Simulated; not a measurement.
Two isomers of C4H8O: A = `C=C(C)CO`, B = `C=COCC`.

Isolated molecules relaxed with PBE0-D4/def2-TZVP; ΔE leaves out vibrations. CCSD(T)/CBS is the MP2 limit (def2-TZVPP, def2-QZVPP) plus CCSD(T) − MP2 in def2-TZVPP, frozen cores. Functionals use def2-TZVPP. B3LYP here is the variant with VWN-RPA as its local correlation; programs differ in this. One conformer a species, not always the lowest.

(1) Which isomer does CCSD(T)/CBS put lower? Give the gap. (An estimate is asked.)

(2) Give E(B) − E(A) in kJ/mol with CCSD(T)/def2-TZVPP, MP2/def2-TZVPP, PBE0-D4, HF/def2-TZVPP, B3LYP-D4, B3LYP, CCSD/def2-TZVPP. (Estimate.)

Largest T1 diagnostic: 0.012.

## Answers

(1) The program gave: A, by 23.2 kJ/mol.

(2) The calculation gave: CCSD(T)/def2-TZVPP 21.8, MP2/def2-TZVPP 25.0, PBE0-D4 18.4, HF/def2-TZVPP 15.6, B3LYP-D4 15.4, B3LYP 12.8, CCSD/def2-TZVPP 22.2. None reverses the order clearly.

In def2-TZVPP, CCSD(T) changes the Hartree–Fock value by +6.2 kJ/mol (the triples alone add −0.4 kJ/mol) and MP2 changes it by +9.4 kJ/mol. From PBE to PBE0 (25 % exact exchange), in def2-TZVPP and without D4, E(B) − E(A) moves by +3.4 kJ/mol.

Wall-clock times of runs on species here (13 atoms): PBE0-D4/def2-TZVPP single point (2 runs), 2.7 s each; CCSD(T)/def2-TZVPP single point (2 runs), 3.4 to 3.6 min each. They ran on 4 threads of Arm Neoverse V1. The hosts were shared, so the times are rough. The program was a development build.
